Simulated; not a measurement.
One start relaxed at several levels (unnamed code in def2-TZVP; no orbitals frozen; the program runs unrestricted): [BeH]+, multiplicity 3.

```xyz
2

Be     0.4866     0.1222    -0.4762
H     -0.4866    -0.1222     0.4762
```
Charge +1, spin multiplicity 3.

MP2 started from a stationary point reached with r2SCANh/def2-TZVP; CCSD(T) started from a stationary point reached with r2SCANh/def2-TZVP. Bonds are judged by distance (1.2 times the sum of covalent radii, 1.32 for bridging hydrogen, 1.5 where pieces are held stiffly; atoms across a flat four-ring of two O, N, S or halogen bridges, and doubly bridged s-block atoms, are not joined).

The multiplicity alone is fixed; the levels may sit in different spatial states.

```csv
level,first stationary point,lowering from it (kcal/mol),final structure,point group,lowest mode (cm⁻¹),"rough cost (core-s, shared machine)"
r2SCANh,minimum,0.0,"complex of Be + H (closest contact Be···H 2.4 Å, total charge +1)",C∞v,389,8
CAM-B3LYP,minimum,0.0,"complex of Be + H (closest contact Be···H 2.6 Å, total charge +1)",C∞v,264,6
MP2,minimum of the loosely bound pieces,0.0,"complex of Be + H (closest contact Be···H 3.3 Å, total charge +1)",C∞v,100,4 (from a pre-relaxed start)
CCSD(T),minimum of the loosely bound pieces,0.0,?,C∞v,?,10 (from a pre-relaxed start)
```

### Question
Estimate the withheld CCSD(T) entries.

### Answer

- CCSD(T), final structure: complex of Be + H (closest contact Be···H 3.2 Å, total charge +1)
- CCSD(T), lowest mode (cm⁻¹): 111

Which piece holds the charge and spin is not read from the run.
r2SCANh: At this level the state lies 64.7 kcal/mol above the end found at multiplicity 1.
r2SCANh, CAM-B3LYP: At the end point <S²> = 2.00.
CAM-B3LYP: At this level the state lies 70.1 kcal/mol above the end found at multiplicity 1.
MP2: At this level the state lies 62.5 kcal/mol above the end found at multiplicity 1.
MP2, CCSD(T): At the end point <S²> of the reference = 2.00.
MP2, CCSD(T): Distances between the pieces and their soft modes are only loosely converged.
CCSD(T): At this level the state lies 68.1 kcal/mol above the end found at multiplicity 1.
